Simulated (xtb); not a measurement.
xtb input (GFN2-xTB):

```bash
xtb mol.xyz --gfn 2 --ohess tight --chrg 0 --uhf 1
```
mol.xyz:
```
4

C     -0.24492511    -0.03898124     0.35619356
Cl    -0.25490742     1.50614922    -0.66977949
Cl    -0.20289767    -1.45455303    -0.64735406
H      0.65742202    -0.02990124     0.97157006
```

End of the output:

```

    mode    ω/cm⁻¹     T·S(HO)/kcal·mol⁻¹    T·S(FR)/kcal·mol⁻¹   T·S(vib)
   ------------------------------------------------------------------------
       1    274.91    -0.46665 ( 99.89%)    -0.55146 (  0.11%)    -0.46674
   ------------------------------------------------------------------------

   temp. (K)  partition function   enthalpy   heat capacity  entropy
                                   cal/mol     cal/K/mol   cal/K/mol   J/K/mol
 298.15  VIB   1.59                  553.320      4.643      2.774
         ROT  0.391E+05              888.752      2.981     23.995
         INT  0.621E+05             1442.072      7.624     26.769
         TR   0.744E+27             1481.254      4.968     39.178
         TOT                        2923.3261    12.5919    65.9466   275.9206

       T/K    H(0)-H(T)+PV         H(T)/Eh          T*S/Eh         G(T)/Eh
   ------------------------------------------------------------------------
    298.15    0.465862E-02    0.194933E-01    0.313334E-01   -0.118401E-01
   ------------------------------------------------------------------------

         :::::::::::::::::::::::::::::::::::::::::::::::::::::
         ::                  THERMODYNAMIC                  ::
         :::::::::::::::::::::::::::::::::::::::::::::::::::::
         :: total free energy         -11.683537932247 Eh   ::
         ::.................................................::
         :: total energy              -11.671697870841 Eh   ::
         :: zero point energy           0.014834679400 Eh   ::
         :: G(RRHO) w/o ZPVE           -0.026674740806 Eh   ::
         :: G(RRHO) contrib.           -0.011840061406 Eh   ::
         :::::::::::::::::::::::::::::::::::::::::::::::::::::

optimized geometry written to: xtbopt.xyz

           -------------------------------------------------
          | TOTAL ENERGY              -11.671697870841 Eh   |
          | TOTAL ENTHALPY            -11.652204574700 Eh   |
          | TOTAL FREE ENERGY         -11.683537932247 Eh   |
          | GRADIENT NORM               0.000044517336 Eh/α |
          | HOMO-LUMO GAP               4.485587838107 eV   |
           -------------------------------------------------

------------------------------------------------------------------------
------------------------------------------------------------------------
 total:
 SCF:
 ANC optimizer:
 analytical hessian:
```
